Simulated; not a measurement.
Coupled-cluster run, CH₃FO₂ (`OC(O)F`).

```yaml
crystal:
  periodic: [false, false, false]
  atoms:
    - {symbol: O, position_ang: [-0.645041, 0.104321, -1.002297]}
    - {symbol: C, position_ang: [-0.228573, -0.088073, 0.299733]}
    - {symbol: O, position_ang: [1.109261, 0.135702, 0.475783]}
    - {symbol: F, position_ang: [-0.537593, -1.383742, 0.569945]}
    - {symbol: H, position_ang: [-0.464330, 1.019366, -1.237604]}
    - {symbol: H, position_ang: [-0.755152, 0.546275, 1.020388]}
    - {symbol: H, position_ang: [1.582629, -0.401951, -0.171748]}
basis:
  gaussian: {orbitals: def2-SVP}
correlation: {method: ccsd_t}
```

```sh
$ dft run in.yaml --threads 2 --pin off --events-out ev --progress --plain --max-ram 4352MiB
```

Output of the program, abridged:

```
Functional definition: HF
688 factors; integrals over basis functions are off by at most 1.2e-3 eV
mean field evaluation 1: about -7848.6106 eV, gradient 4.2e1 eV
mean field evaluation 2: about -7848.7068 eV, gradient 4.2e1 eV
mean field evaluation 4: about -7852.0082 eV, gradient 2.8e0 eV
mean field evaluation 8: about -7852.0416 eV, gradient 1.4e-1 eV
mean field -7852.04173415 eV, -288.5572114248 hartree, gradient 2.0e-6 eV, S^2 0.000000; 0 other end points of the search recorded, 0 dependent functions left out
4 core orbitals not correlated: weight in the atoms' cores, before any rotation towards them, 1.000 or more for the frozen orbitals, at most 0.000 for the correlated occupied ones
reference -7852.04173415 eV, -288.5572114248 hartree; 13, 13 occupied and 54, 54 virtual orbitals, 688 factors
second order -18.78175592 eV of doubles, -0.00000000 eV of singles
cycle   1  -18.89586857 eV  change   -1.1e-1 eV  update   8.3e-2
cycle   2  -19.27379240 eV  change   -3.8e-1 eV  update   2.2e-2
cycle   3  -19.37061814 eV  change   -9.7e-2 eV  update   1.1e-2
cycle   4  -19.36495571 eV  change    5.7e-3 eV  update   2.2e-3
cycle   5  -19.36429139 eV  change    6.6e-4 eV  update   9.7e-4
cycle   6  -19.36465726 eV  change   -3.7e-4 eV  update   3.0e-4
cycle   7  -19.36447962 eV  change    1.8e-4 eV  update   9.4e-5
cycle   8  -19.36439720 eV  change    8.2e-5 eV  update   2.9e-5
cycle   9  -19.36439597 eV  change    1.2e-6 eV  update   9.5e-6
perturbative correction -0.40625875 eV, -0.0149297337 hartree
Total energy: -7871.81238886 eV, -289.2837695847 hartree
```

Run time 2.1 s (2 threads of an Arm Neoverse V1 on a shared host); peak host memory 0.33 GiB.

The correlation energy is -19.771 eV, 2.1 % of it from (T); the T1 diagnostic reads 0.0106.
